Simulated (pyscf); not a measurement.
Elementary routes open to CH₃• + H₃C–SiH₃ in the gas phase (doublet surface):
A. H₃C–CH₂–SiH₃ + H• (C–H broken; C–C formed)
B. CH₄ + H₃C–SiH₂• (H–Si broken; C–H formed)
C. H₃C–CH₃ + SiH₃• (C–Si broken; C–C formed)

PySCF, gas phase, ωB97X-D3(BJ)/def2-SVP geometries.

Question: Rank the routes by free-energy barrier at 900 K, lowest first, for ωB97M-D3(BJ)/def2-TZVP energies (ideal gas, 1 atm, RRHO with modes under 100 cm⁻¹ raised to 100, one conformer, R ln 2 for chiral ones without a mode under 150 cm⁻¹).

Answer: B (1.36 eV), C (2.98 eV), A (3.35 eV)

Route B is the fastest of these, ahead of the next by 1.62 eV. The most stable products are those of B (ΔG = -0.49 eV), so kinetics and thermodynamics agree. At 298 K B is still the fastest. Only these routes are compared; each barrier is that of the saddle found, and lower ones may exist.
